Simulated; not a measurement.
**Nudged elastic band run: CH6BCl**

input.yaml

```yaml
crystal:
  periodic: [false, false, false]
  atoms:
    - { symbol: B, position_ang: [-0.207812, 0.539123, 0.199781] }
    - { symbol: Cl, position_ang: [-0.271062, 0.526175, 1.955593] }
    - { symbol: H, position_ang: [0.861229, 0.823561, -0.283226] }
    - { symbol: C, position_ang: [-1.456461, 0.214728, -0.665378] }
    - { symbol: H, position_ang: [-2.351314, -0.074611, -0.098672] }
    - { symbol: H, position_ang: [-1.692248, 1.099435, -1.284522] }
    - { symbol: H, position_ang: [-1.204864, -0.580949, -1.388395] }
    - { symbol: H, position_ang: [0.52781, -2.81869, 0.315922] }
    - { symbol: H, position_ang: [0.437922, -2.399372, 0.944498] }
basis:
  gaussian: { orbitals: def2-SVP }
hamiltonian:
  xc: pbe0
  dispersion: d4
neb:
  order_check: false
  images: 7
  f_tol: 0.05
  max_iterations: 60
  final_atoms:
    - { symbol: B, position_ang: [0.00248111, -0.4099759, -0.41270403] }
    - { symbol: Cl, position_ang: [-0.07013462, -0.20804542, 2.23335341] }
    - { symbol: H, position_ang: [0.95141258, 0.33918995, -0.49302901] }
    - { symbol: C, position_ang: [-1.43432688, 0.07494281, -0.79133319] }
    - { symbol: H, position_ang: [-2.25251757, -0.54932497, -0.40365471] }
    - { symbol: H, position_ang: [-1.63528908, 1.13398358, -0.57124205] }
    - { symbol: H, position_ang: [-1.46487153, -0.02036462, -1.89688463] }
    - { symbol: H, position_ang: [0.23651988, -1.59683303, -0.29744225] }
    - { symbol: H, position_ang: [0.30992612, -1.4341724, 2.32853746] }
  initial_path:
    images:
      - { positions_ang: [[-0.207812, 0.539123, 0.199781], [-0.271062, 0.526175, 1.955593], [0.861229, 0.823561, -0.283226], [-1.456461, 0.214728, -0.665378], [-2.351314, -0.074611, -0.098672], [-1.692248, 1.099435, -1.284522], [-1.204864, -0.580949, -1.388395], [0.52781, -2.81869, 0.315922], [0.437922, -2.399372, 0.944498]] }
      - { positions_ang: [[-0.15440478, 0.40123617, 0.15075017], [-0.19533581, 0.37071972, 2.01967896], [0.90318606, 0.61545232, -0.36335242], [-1.43956187, 0.17180946, -0.69364296], [-2.25440482, -0.27721104, -0.21831901], [-1.76239178, 1.05496056, -1.0715942], [-1.20342328, -0.40291773, -1.50842199], [0.40764355, -2.47467172, 0.34180102], [0.34189273, -2.12997774, 1.03870143]] }
      - { positions_ang: [[-0.10099756, 0.26334934, 0.10171934], [-0.11960963, 0.21526445, 2.08376491], [0.94514312, 0.40734364, -0.44347883], [-1.42266274, 0.12889092, -0.72190792], [-2.15749564, -0.47981109, -0.33796602], [-1.83253557, 1.01048613, -0.8586664], [-1.20198256, -0.22488646, -1.62844898], [0.2874771, -2.13065344, 0.36768005], [0.24586347, -1.86058349, 1.13290485]] }
      - { positions_ang: [[-0.04759033, 0.12546251, 0.05268851], [-0.04388344, 0.05980917, 2.14785087], [0.98710019, 0.19923496, -0.52360525], [-1.40576361, 0.08597237, -0.75017288], [-2.06058646, -0.68241113, -0.45761303], [-1.90267935, 0.96601169, -0.6457386], [-1.20054184, -0.04685519, -1.74847597], [0.16731066, -1.78663516, 0.39355907], [0.1498342, -1.59118923, 1.22710828]] }
      - { positions_ang: [[0.00581689, -0.01242431, 0.00365768], [0.03184274, -0.09564611, 2.21193683], [1.02905725, -0.00887372, -0.60373166], [-1.38886448, 0.04305383, -0.77843784], [-1.96367729, -0.88501118, -0.57726004], [-1.97282313, 0.92153726, -0.4328108], [-1.19910112, 0.13117608, -1.86850296], [0.04714421, -1.44261688, 0.4194381], [0.05380493, -1.32179497, 1.3213117]] }
      - { positions_ang: [[0.00498294, -0.11181221, -0.10043275], [0.0063484, -0.12374594, 2.21729097], [1.00964608, 0.0781422, -0.576056], [-1.40023008, 0.05102608, -0.78166168], [-2.03588736, -0.80108963, -0.53385871], [-1.88843962, 0.97464884, -0.46741862], [-1.26554372, 0.09329091, -1.87559838], [0.09448813, -1.48117092, 0.24021801], [0.11783523, -1.34988933, 1.57311814]] }
      - { positions_ang: [[0.004149, -0.2112001, -0.20452318], [-0.01914594, -0.15184576, 2.22264512], [0.99023491, 0.16515812, -0.54838034], [-1.41159568, 0.05899832, -0.78488552], [-2.10809743, -0.71716807, -0.49045738], [-1.80405611, 1.02776042, -0.50202643], [-1.33198633, 0.05540573, -1.88269379], [0.14183204, -1.51972496, 0.06099793], [0.18186553, -1.37798369, 1.82492458]] }
      - { positions_ang: [[0.00331505, -0.310588, -0.3086136], [-0.04464028, -0.17994559, 2.22799927], [0.97082375, 0.25217403, -0.52070467], [-1.42296128, 0.06697057, -0.78810935], [-2.1803075, -0.63324652, -0.44705604], [-1.7196726, 1.080872, -0.53663424], [-1.39842893, 0.01752056, -1.88978921], [0.18917596, -1.55827899, -0.11822216], [0.24589582, -1.40607805, 2.07673102]] }
      - { positions_ang: [[0.00248111, -0.4099759, -0.41270403], [-0.07013462, -0.20804542, 2.23335341], [0.95141258, 0.33918995, -0.49302901], [-1.43432688, 0.07494281, -0.79133319], [-2.25251757, -0.54932497, -0.40365471], [-1.63528908, 1.13398358, -0.57124205], [-1.46487153, -0.02036462, -1.89688463], [0.23651988, -1.59683303, -0.29744225], [0.30992612, -1.4341724, 2.32853746]] }
```

Launched with:

```bash
$ dft run input.yaml --threads 1 --pin off --max-ram 2048MiB --backend cpu --events-out ev --progress --plain --runs-dir out
```

Output, in part (warnings, iteration lines, the closing report on the highest movable image, with atoms numbered from 0):

```
NEB end point (image 0): max|allowed force component| = 1.223e-2 eV/Å (the criterion of neb.relax_end_points is 1.000e-2)
NEB end point (image 8): max|allowed force component| = 1.346e-2 eV/Å (the criterion of neb.relax_end_points is 1.000e-2)
NEB iter   1: max|band force component| = 5.293e0 eV/Å  barrier→ = 2.3811 eV  barrier← = 1.5606 eV  Δτ_max = 0.2000 Å  (216 SCF iters)
NEB iter   2: max|band force component| = 1.738e0 eV/Å  barrier→ = 1.4484 eV  barrier← = 0.6279 eV  Δτ_max = 0.2000 Å  (188 SCF iters)
NEB iter   3: max|band force component| = 1.882e0 eV/Å  barrier→ = 1.1414 eV  barrier← = 0.3209 eV  Δτ_max = 0.1007 Å  (191 SCF iters)
NEB iter   4: max|band force component| = 1.473e0 eV/Å  barrier→ = 1.1695 eV  barrier← = 0.3490 eV  Δτ_max = 0.1030 Å  (194 SCF iters)
NEB iter   5: max|band force component| = 9.448e-1 eV/Å  barrier→ = 1.1010 eV  barrier← = 0.2805 eV  Δτ_max = 0.0997 Å  (191 SCF iters)
NEB iter   6: max|band force component| = 5.819e-1 eV/Å  barrier→ = 1.0366 eV  barrier← = 0.2161 eV  Δτ_max = 0.0660 Å  (190 SCF iters)
NEB iter   7: max|band force component| = 4.313e-1 eV/Å  barrier→ = 0.9761 eV  barrier← = 0.1556 eV  CI = image 5  Δτ_max = 0.0982 Å  (185 SCF iters)
NEB iter   8: max|band force component| = 2.292e-1 eV/Å  barrier→ = 1.0282 eV  barrier← = 0.2077 eV  CI = image 5  Δτ_max = 0.0831 Å  (185 SCF iters)
NEB iter   9: max|band force component| = 4.751e-1 eV/Å  barrier→ = 1.0466 eV  barrier← = 0.2261 eV  CI = image 5  Δτ_max = 0.0421 Å  (186 SCF iters)
NEB iter  10: max|band force component| = 7.581e-2 eV/Å  barrier→ = 1.0387 eV  barrier← = 0.2182 eV  CI = image 5  Δτ_max = 0.0565 Å  (184 SCF iters)
NEB iter  11: max|band force component| = 6.812e-2 eV/Å  barrier→ = 1.0369 eV  barrier← = 0.2163 eV  CI = image 5  Δτ_max = 0.0508 Å  (186 SCF iters)
NEB iter  12: max|band force component| = 2.752e-1 eV/Å  barrier→ = 1.0364 eV  barrier← = 0.2159 eV  CI = image 5  Δτ_max = 0.0252 Å  (166 SCF iters)
NEB iter  13: max|band force component| = 4.255e-2 eV/Å  barrier→ = 1.0363 eV  barrier← = 0.2158 eV  CI = image 5  Δτ_max = 0.0000 Å  (331 SCF iters)
Total energy: -14321.34176586 eV, -526.2996025413 hartree
Atom 0 at     0.006774    -0.304183    -0.053293 Å, force    -0.013433    -0.001277     0.000045 eV/Å
Atom 1 at    -0.182082    -0.151231     2.130042 Å, force     0.001850    -0.004276    -0.010511 eV/Å
Atom 2 at     1.021604     0.307559    -0.264027 Å, force     0.001344     0.001064     0.001138 eV/Å
Atom 3 at    -1.391758    -0.002485    -0.692817 Å, force     0.006472    -0.004928     0.002283 eV/Å
Atom 4 at    -2.209936    -0.615737    -0.288132 Å, force     0.000500     0.004266     0.001600 eV/Å
Atom 5 at    -1.659982     1.059148    -0.579674 Å, force    -0.004605     0.003716    -0.002278 eV/Å
Atom 6 at    -1.327708    -0.203649    -1.776908 Å, force     0.004448    -0.000226     0.002048 eV/Å
Atom 7 at     0.273924    -1.551820     0.064324 Å, force     0.000285     0.001675     0.000139 eV/Å
Atom 8 at     0.112363    -1.208201     1.156086 Å, force     0.003140    -0.000014     0.005535 eV/Å
Dipole moment:    -0.048852    -0.192053    -0.116817 e Å
```

It converged. A vibrational analysis at the climbing image gives one clearly imaginary mode, 580i cm⁻¹: a first-order saddle point. The orbitals stay closed-shell, which can raise the energy where a bond breaks towards radicals; this wasn't checked here.

Final band (atoms are numbered from 1 in the order of the input):

```
image  path coordinate (Å)  energy (kcal/mol)  B1–Cl2 (Å)  H8–H9 (Å)  B1–H8 (Å)
    0                 0.00                0.0        1.76       0.76       3.44
    1                 0.57                0.1        1.76       0.76       3.02
    2                 1.15                1.0        1.76       0.76       2.54
    3                 1.72                4.2        1.79       0.77       2.03
    4                 2.29               11.6        1.88       0.82       1.52
    5                 2.87               23.9        2.20       1.16       1.28
    6                 3.37               20.4        2.62       1.60       1.23
    7                 3.88               19.4        2.76       2.10       1.22
    8                 4.38               18.9        2.65       2.63       1.22
```

Time of the run: 3.9 min on 1 thread of Arm Neoverse V1 (shared host), peak memory 0.14 GiB.
